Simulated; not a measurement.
Input for the program: R-wB97X-V/cc-pV(T+d)Z on CS, a point of a bond scan (R = 1.532 Å). Files ending in .json are basis or fitting sets from the Basis Set Exchange.

Input:
```yaml
crystal:
  periodic: [false, false, false]
  atoms:
    - {symbol: C, position_ang: [-0.00000000, -0.00000000, -1.11416208]}
    - {symbol: S, position_ang: [0.00000000, 0.00000000, 0.41781078]}
basis:
  gaussian:
    orbitals: cc-pV_T+d_Z.json
    pivot_positions_ang: [[-0.00000000, -0.00000000, -1.11416208], [0.00000000, 0.00000000, 0.41781078]]
hamiltonian:
  xc: {name: wB97X-V}
scf: {lower_state_search: off}
output: {orbitals: {seedname: ./end}}
```

It printed:

```
WARN dft: RAYON_NUM_THREADS=1 ignored (pool sized by the plan → 1); use --threads N
Functional definition: wB97X-V
these checks for a lower state are left out or cut short: stability, starts, cluster_reference, orbital_swaps, neighbouring_geometries, increment
integrals: 0.02 GiB planned
465 factors; their error is unknown
integrals: 0.05 GiB planned
91 factors; integrals over basis functions are off by at most 1.9e-5 eV
mean field: 0.18 GiB planned
mean field evaluation 1: about -11868.2647 eV, gradient 1.4e1 eV
mean field evaluation 2: about -11868.1623 eV, gradient 1.5e1 eV
mean field evaluation 4: about -11868.7009 eV, gradient 3.7e-1 eV
mean field evaluation 8: about -11868.7052 eV, gradient 6.2e-2 eV
mean field evaluation 16: about -11868.7052 eV, gradient 1.4e-6 eV
mean field -11868.70524556 eV, -436.1668728771 hartree, gradient 1.4e-6 eV, S^2 0.000000; 0 other end points of the search recorded, 0 dependent functions left out
reference -11868.70524446 eV, -436.1668728365 hartree; 11, 11 occupied and 58, 58 virtual orbitals, 465 factors
Total energy: -11868.70524446 eV, -436.1668728365 hartree
Checks for a lower state left out: stability, starts, cluster_reference, orbital_swaps, neighbouring_geometries, increment
```

Self-consistency was reached.

Cost: roughly 1.4 core-seconds.
